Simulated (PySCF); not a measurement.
Molecule: `c1cnoc1`, C3H3NO.

Geometry (Å), atoms numbered from 1 in this order:
```xyz
8

C     0.750   -0.208    0.103
C    -0.448   -0.924    0.373
N    -1.510   -0.228    0.061
O    -1.048    0.959   -0.420
C     0.284    0.970   -0.395
H     1.780   -0.519    0.254
H    -0.571   -1.926    0.784
H     0.764    1.876   -0.760
```

Geometry PBE0-D3(BJ)/def2-SVP throughout; GIAO in PySCF, gas phase, one conformer, non-relativistic; equivalent atoms averaged; functional PBE0.

Task: How do the shifts δ (against TMS, NH3, H2O at the same level) depend on the basis set? (ppm; last column core-seconds on shared hosts with different chips, so compare them loosely)

Result: 
```tsv
basis set	functions	C5	C2	C1	N3	O4	H7	H8	H6	core-s
STO-3G	28	131.0	121.8	96.9	296.9	256.7	7.98	7.87	6.08	1.8
6-31G	51	154.2	143.9	103.4	390.4	376.3	8.23	8.51	6.61	3.8
pcSseg-0	51	175.7	162.8	116.2	451.1	433.5	8.39	8.47	6.67	2.3
6-31G*	76	148.9	140.7	99.3	366.3	359.2	7.81	8.17	6.08	5.3
def2-SVP	85	153.0	144.3	102.1	392.3	388.2	7.81	8.00	6.16	5.5
cc-pVDZ	85	154.1	145.3	103.1	392.8	390.5	7.97	8.32	6.24	4.6
pcSseg-1	100	162.5	152.6	107.9	422.8	414.2	8.17	8.44	6.41	4.9
aug-cc-pVDZ	142	154.0	145.2	101.8	387.4	383.0	8.33	8.59	6.48	7.9
6-311+G(2d,p)	153	159.6	150.6	105.7	407.0	399.3	8.24	8.52	6.42	13
def2-TZVP	173	161.4	152.2	107.1	415.6	409.3	8.25	8.51	6.43	16
cc-pVTZ	192	160.3	151.0	106.6	412.9	406.7	8.21	8.49	6.43	13
IGLO-III	205	164.9	155.6	109.7	419.8	410.0	8.23	8.52	6.41	12
pcSseg-2	222	166.4	157.0	110.9	423.9	413.0	8.28	8.52	6.48	14
```

Task: Which nucleus moves most, in ppm?

Result: O4 (aromatic ring oxygen): from 256.7 ppm with STO-3G to 433.5 ppm with pcSseg-0. The smallest spread is 0.57 ppm, at H7. Proton shifts span only some 12 ppm, so a few tenths of a ppm matter as much there as several ppm in carbon.

Task: Taking the largest basis, pcSseg-2 (222 functions), as the yardstick, rank the others by their worst heavy-atom deviation.

Result: IGLO-III 4.1 ppm (205 functions), pcSseg-1 4.4 ppm (100 functions), def2-TZVP 8.3 ppm (173 functions), cc-pVTZ 11.0 ppm (192 functions), 6-311+G(2d,p) 16.9 ppm (153 functions), pcSseg-0 27.2 ppm (51 functions), cc-pVDZ 31.1 ppm (85 functions), def2-SVP 31.6 ppm (85 functions), aug-cc-pVDZ 36.5 ppm (142 functions), 6-31G 36.8 ppm (51 functions), 6-31G* 57.6 ppm (76 functions), STO-3G 156.4 ppm (28 functions).

A small basis that lands close on one nucleus may do so by chance; judge by the trend and by all nuclei.

Hardware used for the timed runs behind this: one thread of Intel Xeon Platinum 8488C or Intel Xeon Platinum 8581C (where recorded). Some machines were shared with other jobs.
